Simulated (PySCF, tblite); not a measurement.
# C₃H₄N₂: deprotonation, part 2 of 3

tblite 0.8.0 and PySCF 2.14.0. Atoms count from 0. Earlier steps stand in the parts before.

## 13. Vibrational analysis with GFN2-xTB

What the job is given:

```
{"job": {"kind": "ir", "xc": "GFN2-xTB", "basis": "xTB"}, "charge": -1, "multiplicity": 1}
C     -0.789361    -0.898282     0.064020
C     -0.955018     0.451639    -0.239890
N      0.388958     0.859208    -0.139030
C      1.197913    -0.191837     0.192671
N      0.506954    -1.293140     0.326035
H     -1.568072    -1.659285     0.115250
H      0.719673     1.804564    -0.288934
H      2.271592    -0.099551     0.322139
```

Log:

```text
mode    cm-1     km/mol
  1     533.4     15.49
  2     624.2     37.47
  3     629.5      0.47
  4     688.3      0.19
  5     791.0      0.48
  6     862.1      2.01
  7     890.2      6.07
  8     996.5     33.94
  9    1070.5      4.32
 10    1106.6      0.13
 11    1189.1      7.92
 12    1244.8     48.28
 13    1262.7      8.44
 14    1373.8      5.96
 15    1515.8    132.74
 16    2927.6    518.41
 17    2965.3    152.61
 18    3349.2    104.40
ZPE 143.676  H(298)-E 156.101  G(298)-E 74.842 kJ/mol  S 272.55 J/(mol K)
```

Which atoms move in the most intense modes:

```
cm⁻¹  km/mol                               atoms
 533    15.5  N2 44 %, H6 22 %, C3 16 %, C1 15 %
 624    37.5           H6 58 %, C1 22 %, C0 11 %
 996    33.9           C1 50 %, H6 22 %, N2 19 %
1245    48.3  H7 31 %, N4 29 %, C0 11 %, C1 11 %
1516   132.7                    C3 45 %, N4 33 %
2928   518.4                             H5 87 %
2965   152.6                             H7 87 %
3349   104.4                             H6 94 %
```

## 14. Geometry optimisation at PBE0-D3(BJ)/ma-def2-SVP

This step treats C₃H₃N₂−, `[c-]1cnc[nH]1`.

The job, as its differences from that of step 13:

```diff
@@ -1,2 +1,2 @@
-{"job": {"kind": "ir", "xc": "GFN2-xTB", "basis": "xTB"}, "charge": -1, "multiplicity": 1}
+{"job": {"xc": "PBE0", "basis": "ma-def2-SVP", "d3": "d3bj", "grid": 1, "kind": "geom"}, "charge": -1, "multiplicity": 1}
 C     -0.789361    -0.898282     0.064020
```

Log:

```text
step   0  E = -225.17798065  max force = 0.008975
step   1  E = -225.17841701  max force = 0.001803
step   2  E = -225.17843042  max force = 0.000336
optimisation converged
```

Run time: 10 s. Hardware: 1 thread of Intel Xeon Platinum 8259CL at 2.50GHz, shared host.

The steps of the relaxation:

```
step  energy from step 0 (eV)  largest force component (eV/Å)
   0                   0.0000                          0.4615
   1                  -0.0119                          0.0927
   2                  -0.0122                          0.0173
```

Distances of close pairs at the start and the end, largest changes first:

```
 bond  before (Å)  after (Å)  change (Å)
C1–N2       1.408      1.394      -0.014
C3–H7       1.085      1.094      +0.009
C0–C1       1.394      1.402      +0.009
C3–N4       1.307      1.313      +0.006
C0–N4       1.380      1.385      +0.005
C0–H5       1.090      1.094      +0.004
N2–C3       1.367      1.370      +0.003
N2–H6       1.013      1.010      -0.003
```

The next job starts from the end point, and lists it.

```
                         at the end point                 value
  point group (found at 0.08 Å tolerance)                    Cs
rotational constants (GHz, main isotopes)  10.129, 9.764, 4.972
```

## 15. Harmonic vibrations (C3H3N2−, [c-]1cnc[nH]1, multiplicity 1): PBE0-D3(BJ)/ma-def2-SVP

What the job is given:

```
{"job": {"xc": "PBE0", "basis": "ma-def2-SVP", "d3": "d3bj", "grid": 2, "kind": "hessian"}, "charge": -1, "multiplicity": 1}
C     -0.785491    -0.909953     0.087440
C     -0.950306     0.440151    -0.253299
N      0.379399     0.849591    -0.164160
C      1.209550    -0.179748     0.195161
N      0.519798    -1.285295     0.359440
H     -1.578307    -1.661559     0.153405
H      0.688103     1.794189    -0.344227
H      2.291004    -0.072942     0.321215
```

Log:

```text
coarse grid: 7248 points
cycle   1  E = -225.0583058219  dE =  8.508e-01  |g| = 5.173e-01  |ddm| = 3.731e+00
cycle   2  E = -224.8831865699  dE =  1.751e-01  |g| = 9.513e-01  |ddm| = 3.935e+01
cycle   3  E = -225.1508473761  dE = -2.677e-01  |g| = 8.064e-02  |ddm| = 3.644e+01
cycle   4  E = -225.1518167397  dE = -9.694e-04  |g| = 5.363e-02  |ddm| = 4.108e-01
cycle   5  E = -225.1525389924  dE = -7.223e-04  |g| = 7.579e-03  |ddm| = 1.966e-01
cycle   6  E = -225.1525495302  dE = -1.054e-05  |g| = 3.602e-03  |ddm| = 5.242e-02
cycle   7  E = -225.1525525632  dE = -3.033e-06  |g| = 6.753e-04  |ddm| = 2.178e-02
final grid: 71728 points
cycle   8  E = -225.1784229805  dE = -1.442e-05  |g| = 5.689e-03  |ddm| = 5.813e-02
cycle   9  E = -225.1784175357  dE =  5.445e-06  |g| = 7.467e-03  |ddm| = 8.099e-02
cycle  10  E = -225.1784318233  dE = -1.429e-05  |g| = 5.912e-04  |ddm| = 3.558e-02
cycle  11  E = -225.1784319011  dE = -7.778e-08  |g| = 2.030e-04  |ddm| = 1.393e-03
cycle  12  E = -225.1784319101  dE = -9.041e-09  |g| = 5.823e-05  |ddm| = 5.840e-04
cycle  13  E = -225.1784319108  dE = -7.347e-10  |g| = 2.641e-05  |ddm| = 7.521e-04
cycle  14  E = -225.1784319110  dE = -1.858e-10  |g| = 3.151e-06  |ddm| = 7.898e-05
cycle  15  E = -225.1784319110  dE =  2.274e-13  |g| = 2.534e-06  |ddm| = 2.431e-05
converged SCF energy = -225.1784319110

mode    cm-1
  1     576.9
  2     674.2
  3     688.4
  4     708.6
  5     805.5
  6     904.0
  7     951.4
  8    1074.7
  9    1102.6
 10    1146.6
 11    1212.2
 12    1305.5
 13    1352.4
 14    1426.6
 15    1554.1
 16    3188.3
 17    3199.4
 18    3683.4
ZPE 152.852  H(298)-E 164.913  G(298)-E 84.147 kJ/mol  S 270.89 J/(mol K)
```

Wall time 1.8 min (1 thread of Intel Xeon Platinum 8259CL at 2.50GHz, shared host); peak memory 1.5 GiB.

Zero-point energy 152.85 kJ/mol (xTB gave 143.68).

## 16. Single point (C3H3N2−, [c-]1cnc[nH]1, multiplicity 1): wB97X-D3(BJ)/ma-def2-TZVP

Geometry: PBE0-D3(BJ)/ma-def2-SVP.

The job, as its differences from that of step 15:

```diff
@@ -1,2 +1,2 @@
-{"job": {"xc": "PBE0", "basis": "ma-def2-SVP", "d3": "d3bj", "grid": 2, "kind": "hessian"}, "charge": -1, "multiplicity": 1}
+{"job": {"kind": "sp", "xc": "wB97X", "basis": "ma-def2-TZVP", "d3": "d3bj", "grid": 2}, "charge": -1, "multiplicity": 1}
 C     -0.785491    -0.909953     0.087440
```

Log:

```text
coarse grid: 7248 points
cycle   1  E = -225.6766915013  dE =  1.046e+00  |g| = 5.296e-01  |ddm| = 2.348e+00
cycle   2  E = -225.6957705528  dE = -1.908e-02  |g| = 5.783e-01  |ddm| = 1.601e+00
cycle   3  E = -225.7702346234  dE = -7.446e-02  |g| = 6.126e-02  |ddm| = 9.227e-01
cycle   4  E = -225.7710725230  dE = -8.379e-04  |g| = 4.054e-02  |ddm| = 1.963e-01
cycle   5  E = -225.7714875132  dE = -4.150e-04  |g| = 1.262e-02  |ddm| = 6.285e-02
cycle   6  E = -225.7715413319  dE = -5.382e-05  |g| = 4.715e-03  |ddm| = 3.780e-02
cycle   7  E = -225.7715502052  dE = -8.873e-06  |g| = 1.736e-03  |ddm| = 1.221e-02
final grid: 71728 points
cycle   8  E = -225.7549373994  dE = -3.554e-05  |g| = 2.399e-03  |ddm| = 4.439e-02
cycle   9  E = -225.7549383228  dE = -9.234e-07  |g| = 1.877e-03  |ddm| = 5.423e-03
cycle  10  E = -225.7549390781  dE = -7.553e-07  |g| = 3.217e-04  |ddm| = 1.415e-03
cycle  11  E = -225.7549391291  dE = -5.100e-08  |g| = 1.813e-04  |ddm| = 1.041e-03
cycle  12  E = -225.7549391406  dE = -1.145e-08  |g| = 4.462e-05  |ddm| = 3.065e-04
cycle  13  E = -225.7549391430  dE = -2.416e-09  |g| = 2.378e-05  |ddm| = 2.884e-04
converged SCF energy = -225.7549391430
```

It took 9.5 s on 1 thread of Intel Xeon Platinum 8259CL at 2.50GHz, shared host; peak memory 0.63 GiB.

## 17. Relaxing the molecule with GFN2-xTB

This step treats C₃H₃N₂−, `[c-]1ncc[nH]1`.

What the job is given:

```
{"job": {"kind": "relax", "xc": "GFN2-xTB", "basis": "xTB"}, "charge": -1, "multiplicity": 1}
C     -0.788300    -0.937200     0.071200
C     -0.900000     0.419800    -0.231100
N      0.418000     0.865300    -0.126900
C      1.189900    -0.171500     0.170900
N      0.490300    -1.289800     0.334000
H     -1.626000    -1.659100     0.106800
H     -1.728100     1.063500    -0.462700
H      0.717000     1.833800    -0.278200
```

Log:

```text
step      E/eV     max force
  0    -377.93830    4.709
  1    -378.16068    1.051
  2    -378.18453    0.460
  3    -378.19276    0.275
  4    -378.19520    0.156
  5    -378.19665    0.099
  6    -378.19722    0.099
  7    -378.19781    0.049
  8    -378.19802    0.043
  9    -378.19817    0.041
 10    -378.19826    0.026
 11    -378.19831    0.018
 12    -378.19832    0.006
```

Step by step:

```
step  energy from step 0 (eV)  largest force (eV/Å)
   0                   0.0000                4.7087
   1                  -0.2224                1.0508
   2                  -0.2462                0.4601
   3                  -0.2545                0.2755
   4                  -0.2569                0.1558
   5                  -0.2583                0.0985
   6                  -0.2589                0.0991
   7                  -0.2595                0.0487
   8                  -0.2597                0.0427
   9                  -0.2599                0.0408
  10                  -0.2600                0.0262
  11                  -0.2600                0.0175
  12                  -0.2600                0.0064
```

Distances of close pairs at the start and the end, largest changes first:

```
 bond  before (Å)  after (Å)  change (Å)
N2–C3       1.326      1.398      +0.071
C0–C1       1.395      1.363      -0.032
C3–N4       1.329      1.353      +0.024
C0–H5       1.106      1.089      -0.017
N2–H7       1.025      1.013      -0.012
C1–N2       1.395      1.384      -0.012
C1–H6       1.074      1.084      +0.010
C0–N4       1.352      1.357      +0.005
```

The end geometry stands in the next job.

## 18. Harmonic vibrations with GFN2-xTB

What the job is given:

```
{"job": {"kind": "ir", "xc": "GFN2-xTB", "basis": "xTB"}, "charge": -1, "multiplicity": 1}
C     -0.809371    -0.919936     0.066274
C     -0.897134     0.410009    -0.217598
N      0.409145     0.857953    -0.131402
C      1.273135    -0.189240     0.200912
N      0.476245    -1.276518     0.314947
H     -1.626616    -1.638727     0.102755
H     -1.729789     1.058932    -0.464325
H      0.677250     1.822392    -0.287540
```

Log:

```text
mode    cm-1     km/mol
  1     504.1     16.33
  2     578.0     28.20
  3     632.5      1.83
  4     648.1      0.77
  5     809.5      1.20
  6     836.2      2.47
  7     866.9      5.77
  8     978.5     59.53
  9    1055.7     11.62
 10    1098.6     12.09
 11    1174.9      3.79
 12    1215.0      3.46
 13    1315.4     30.55
 14    1332.2     78.42
 15    1512.1     33.90
 16    2918.4    284.29
 17    2971.8    296.88
 18    3335.9    118.98
ZPE 142.259  H(298)-E 154.883  G(298)-E 73.322 kJ/mol  S 273.56 J/(mol K)
```

Which atoms move in the most intense modes:

```
cm⁻¹  km/mol                               atoms
 578    28.2           H7 40 %, C1 27 %, C0 24 %
 978    59.5                    C3 62 %, H7 15 %
1315    30.6  N4 22 %, H7 18 %, C0 18 %, N2 16 %
1332    78.4  C1 26 %, N2 21 %, C3 12 %, C0 12 %
1512    33.9                    C0 45 %, C1 43 %
2918   284.3                    H5 83 %, H6 11 %
2972   296.9                    H6 82 %, H5 10 %
3336   119.0                             H7 94 %
```

## 19. Relaxing the molecule at PBE0-D3(BJ)/ma-def2-SVP

This step treats C3H3N2−, `[c-]1ncc[nH]1`.

The job, as its differences from that of step 18:

```diff
@@ -1,2 +1,2 @@
-{"job": {"kind": "ir", "xc": "GFN2-xTB", "basis": "xTB"}, "charge": -1, "multiplicity": 1}
+{"job": {"xc": "PBE0", "basis": "ma-def2-SVP", "d3": "d3bj", "grid": 1, "kind": "geom"}, "charge": -1, "multiplicity": 1}
 C     -0.809371    -0.919936     0.066274
```

Log:

```text
step   0  E = -225.17218082  max force = 0.013205
step   1  E = -225.17288191  max force = 0.002685
step   2  E = -225.17291331  max force = 0.000481
step   3  E = -225.17291754  max force = 0.000283
optimisation converged
```

Wall time 14 s (1 thread of Intel Xeon Platinum 8259CL at 2.50GHz, shared host).

Step by step:

```
step  energy from step 0 (eV)  largest force component (eV/Å)
   0                   0.0000                          0.6790
   1                  -0.0191                          0.1381
   2                  -0.0199                          0.0247
   3                  -0.0200                          0.0146
```

Close pairs (by a distance rule), those that changed most:

```
 bond  before (Å)  after (Å)  change (Å)
C0–C1       1.363      1.376      +0.014
C0–N4       1.357      1.370      +0.013
C1–H6       1.084      1.090      +0.006
N2–C3       1.398      1.392      -0.006
C0–H5       1.089      1.095      +0.006
N2–H7       1.013      1.009      -0.004
C3–N4       1.353      1.356      +0.003
C1–N2       1.384      1.382      -0.002
```

The next job starts from the end point, and lists it.

```
                         at the end point                 value
  point group (found at 0.08 Å tolerance)                    Cs
rotational constants (GHz, main isotopes)  10.172, 9.608, 4.941
```

## 20. Harmonic vibrations (C₃H₃N₂−, [c-]1ncc[nH]1, multiplicity 1): PBE0-D3(BJ)/ma-def2-SVP

What the job is given:

```
{"job": {"xc": "PBE0", "basis": "ma-def2-SVP", "d3": "d3bj", "grid": 2, "kind": "hessian"}, "charge": -1, "multiplicity": 1}
C     -0.818055    -0.912671     0.116844
C     -0.904126     0.413175    -0.241999
N      0.406601     0.845675    -0.173366
C      1.274098    -0.170864     0.215262
N      0.480292    -1.256422     0.389160
H     -1.640522    -1.631650     0.189422
H     -1.743359     1.048606    -0.525740
H      0.718664     1.783598    -0.377956
```

Log:

```text
coarse grid: 7248 points
cycle   1  E = -225.0587791902  dE =  8.181e-01  |g| = 4.968e-01  |ddm| = 3.594e+00
cycle   2  E = -224.7453963410  dE =  3.134e-01  |g| = 1.156e+00  |ddm| = 6.248e+01
cycle   3  E = -225.1429535388  dE = -3.976e-01  |g| = 1.236e-01  |ddm| = 6.045e+01
cycle   4  E = -225.1452763811  dE = -2.323e-03  |g| = 8.212e-02  |ddm| = 4.629e-01
cycle   5  E = -225.1469211389  dE = -1.645e-03  |g| = 1.400e-02  |ddm| = 3.027e-01
cycle   6  E = -225.1469577043  dE = -3.657e-05  |g| = 7.118e-03  |ddm| = 9.063e-02
cycle   7  E = -225.1469706783  dE = -1.297e-05  |g| = 8.381e-04  |ddm| = 4.486e-02
cycle   8  E = -225.1469708709  dE = -1.926e-07  |g| = 6.339e-04  |ddm| = 2.514e-02
final grid: 71728 points
cycle   9  E = -225.1729105324  dE = -1.407e-05  |g| = 5.624e-03  |ddm| = 3.711e-02
cycle  10  E = -225.1729030523  dE =  7.480e-06  |g| = 7.802e-03  |ddm| = 6.631e-02
cycle  11  E = -225.1729194870  dE = -1.643e-05  |g| = 1.091e-03  |ddm| = 3.561e-02
cycle  12  E = -225.1729197773  dE = -2.903e-07  |g| = 2.479e-04  |ddm| = 3.095e-03
cycle  13  E = -225.1729197900  dE = -1.272e-08  |g| = 1.124e-04  |ddm| = 5.520e-04
cycle  14  E = -225.1729197929  dE = -2.871e-09  |g| = 2.139e-05  |ddm| = 3.683e-04
cycle  15  E = -225.1729197930  dE = -1.056e-10  |g| = 1.033e-05  |ddm| = 2.090e-04
cycle  16  E = -225.1729197930  dE = -2.893e-11  |g| = 1.905e-06  |ddm| = 2.791e-05
converged SCF energy = -225.1729197930

mode    cm-1
  1     511.7
  2     623.2
  3     647.1
  4     690.9
  5     809.0
  6     879.0
  7     933.1
  8    1024.8
  9    1060.7
 10    1115.6
 11    1178.0
 12    1261.7
 13    1359.0
 14    1411.0
 15    1543.8
 16    3181.9
 17    3243.4
 18    3702.0
ZPE 150.588  H(298)-E 162.957  G(298)-E 81.727 kJ/mol  S 272.45 J/(mol K)
```

It took 1.8 min on 1 thread of Intel Xeon Platinum 8259CL at 2.50GHz, shared host; peak memory 1.5 GiB.

Zero-point energy 150.59 kJ/mol (xTB gave 142.26).

## 21. Single point (C₃H₃N₂−, [c-]1ncc[nH]1, multiplicity 1): wB97X-D3(BJ)/ma-def2-TZVP

Geometry: PBE0-D3(BJ)/ma-def2-SVP.

The job, as its differences from that of step 20:

```diff
@@ -1,2 +1,2 @@
-{"job": {"xc": "PBE0", "basis": "ma-def2-SVP", "d3": "d3bj", "grid": 2, "kind": "hessian"}, "charge": -1, "multiplicity": 1}
+{"job": {"kind": "sp", "xc": "wB97X", "basis": "ma-def2-TZVP", "d3": "d3bj", "grid": 2}, "charge": -1, "multiplicity": 1}
 C     -0.818055    -0.912671     0.116844
```

Log:

```text
coarse grid: 7248 points
cycle   1  E = -225.6796777632  dE =  1.004e+00  |g| = 5.104e-01  |ddm| = 2.415e+00
cycle   2  E = -225.6854567179  dE = -5.779e-03  |g| = 5.939e-01  |ddm| = 1.950e+00
cycle   3  E = -225.7665924670  dE = -8.114e-02  |g| = 6.893e-02  |ddm| = 1.104e+00
cycle   4  E = -225.7676911868  dE = -1.099e-03  |g| = 3.612e-02  |ddm| = 1.715e-01
cycle   5  E = -225.7680504588  dE = -3.593e-04  |g| = 1.088e-02  |ddm| = 7.225e-02
cycle   6  E = -225.7680966099  dE = -4.615e-05  |g| = 4.109e-03  |ddm| = 4.269e-02
cycle   7  E = -225.7681037727  dE = -7.163e-06  |g| = 1.359e-03  |ddm| = 1.665e-02
final grid: 71728 points
cycle   8  E = -225.7515085711  dE = -3.713e-05  |g| = 2.326e-03  |ddm| = 4.752e-02
cycle   9  E = -225.7515096715  dE = -1.100e-06  |g| = 1.540e-03  |ddm| = 7.006e-03
cycle  10  E = -225.7515102337  dE = -5.622e-07  |g| = 3.173e-04  |ddm| = 1.892e-03
cycle  11  E = -225.7515102881  dE = -5.440e-08  |g| = 1.607e-04  |ddm| = 1.829e-03
cycle  12  E = -225.7515102971  dE = -8.978e-09  |g| = 4.195e-05  |ddm| = 5.372e-04
converged SCF energy = -225.7515102971
```

Run time: 8.4 s. Hardware: 1 thread of Intel Xeon Platinum 8259CL at 2.50GHz, shared host; peak memory 0.64 GiB.

## 22. Relaxing the molecule with GFN2-xTB

This step treats C3H3N2−, `[c-]1c[nH]cn1`.

What the job is given:

```
{"job": {"kind": "relax", "xc": "GFN2-xTB", "basis": "xTB"}, "charge": -1, "multiplicity": 1}
C     -0.788300    -0.937200     0.071200
C     -0.900000     0.419800    -0.231100
N      0.418000     0.865300    -0.126900
C      1.189900    -0.171500     0.170900
N      0.490300    -1.289800     0.334000
H     -1.739500     1.056000    -0.460400
H      0.705900     1.830600    -0.294200
H      2.282700    -0.084800     0.321600
```

Log:

```text
step      E/eV     max force
  0    -377.25510    4.172
  1    -377.52000    1.264
  2    -377.57479    0.558
  3    -377.59289    0.311
  4    -377.59792    0.179
  5    -377.59946    0.112
  6    -377.60002    0.080
  7    -377.60030    0.044
  8    -377.60041    0.037
  9    -377.60050    0.042
 10    -377.60058    0.033
 11    -377.60063    0.017
 12    -377.60064    0.009
```

Along the way:

```
step  energy from step 0 (eV)  largest force (eV/Å)
   0                   0.0000                4.1718
   1                  -0.2649                1.2638
   2                  -0.3197                0.5578
   3                  -0.3378                0.3106
   4                  -0.3428                0.1792
   5                  -0.3444                0.1120
   6                  -0.3449                0.0798
   7                  -0.3452                0.0436
   8                  -0.3453                0.0365
   9                  -0.3454                0.0420
  10                  -0.3455                0.0332
  11                  -0.3455                0.0168
  12                  -0.3455                0.0085
```

Distances of close pairs at the start and the end, largest changes first:

```
 bond  before (Å)  after (Å)  change (Å)
C0–N4       1.352      1.434      +0.082
N2–C3       1.326      1.364      +0.037
C3–N4       1.329      1.293      -0.036
C0–C1       1.395      1.375      -0.020
C3–H7       1.107      1.091      -0.016
C1–N2       1.395      1.410      +0.015
C1–H5       1.078      1.091      +0.013
N2–H6       1.021      1.016      -0.006
```

The end geometry stands in the next job.

## 23. Infrared spectrum with GFN2-xTB

What the job is given:

```
{"job": {"kind": "ir", "xc": "GFN2-xTB", "basis": "xTB"}, "charge": -1, "multiplicity": 1}
C     -0.875171    -0.977839     0.070530
C     -0.885616     0.368230    -0.208464
N      0.418357     0.899988    -0.140608
C      1.189446    -0.175954     0.187100
N      0.507215    -1.266158     0.318955
H     -1.696385     1.053106    -0.459399
H      0.734095     1.852668    -0.295817
H      2.267262    -0.065715     0.312767
```

Log:

```text
mode    cm-1     km/mol
  1     365.8     56.90
  2     554.5      0.84
  3     607.0      0.96
  4     701.0      0.16
  5     750.5      1.11
  6     809.8      7.46
  7     847.6      2.83
  8     962.7     18.93
  9    1008.8     21.64
 10    1066.6      2.20
 11    1127.0      6.21
 12    1234.4     41.19
 13    1300.4      7.02
 14    1378.2     60.51
 15    1497.3    147.02
 16    2887.6    548.05
 17    2910.9    161.64
 18    3238.4    179.90
ZPE 139.057  H(298)-E 152.130  G(298)-E 69.813 kJ/mol  S 276.09 J/(mol K)
```

The strongest bands and the atoms that carry them (share of the mass-weighted mode):

```
cm⁻¹  km/mol                               atoms
 366    56.9                    H6 67 %, N2 27 %
1009    21.6                    C0 38 %, N4 31 %
1234    41.2  H7 31 %, N2 17 %, N4 14 %, C3 12 %
1378    60.5  C1 33 %, C0 24 %, N2 16 %, H5 16 %
1497   147.0                    C3 56 %, N4 36 %
2888   548.0                    H7 81 %, H5 12 %
2911   161.6                    H5 81 %, H7 12 %
3238   179.9                             H6 93 %
```

## 24. Relaxing the molecule at PBE0-D3(BJ)/ma-def2-SVP

This step treats C₃H₃N₂−, `[c-]1c[nH]cn1`.

The job, as its differences from that of step 23:

```diff
@@ -1,2 +1,2 @@
-{"job": {"kind": "ir", "xc": "GFN2-xTB", "basis": "xTB"}, "charge": -1, "multiplicity": 1}
+{"job": {"xc": "PBE0", "basis": "ma-def2-SVP", "d3": "d3bj", "grid": 1, "kind": "geom"}, "charge": -1, "multiplicity": 1}
 C     -0.875171    -0.977839     0.070530
```

Log:

```text
step   0  E = -225.14749576  max force = 0.016669
step   1  E = -225.14825837  max force = 0.003801
step   2  E = -225.14829163  max force = 0.000291
step   3  E = -225.14829283  max force = 0.000155
optimisation converged
```

Wall time 14 s (1 thread of Intel Xeon Platinum 8259CL at 2.50GHz, shared host).

Step by step:

```
step  energy from step 0 (eV)  largest force component (eV/Å)
   0                   0.0000                          0.8572
   1                  -0.0208                          0.1955
   2                  -0.0217                          0.0150
   3                  -0.0217                          0.0080
```

Close pairs (by a distance rule), those that changed most:

```
 bond  before (Å)  after (Å)  change (Å)
C3–N4       1.293      1.311      +0.019
C0–C1       1.375      1.390      +0.015
C1–N2       1.410      1.397      -0.013
C3–H7       1.091      1.096      +0.006
C0–N4       1.434      1.429      -0.005
N2–H6       1.016      1.012      -0.004
C1–H5       1.091      1.093      +0.002
N2–C3       1.364      1.362      -0.001
```

The next job starts from the end point, and lists it.

```
                         at the end point                 value
  point group (found at 0.08 Å tolerance)                    Cs
rotational constants (GHz, main isotopes)  10.055, 9.647, 4.924
```

[end of part 2 of 3]
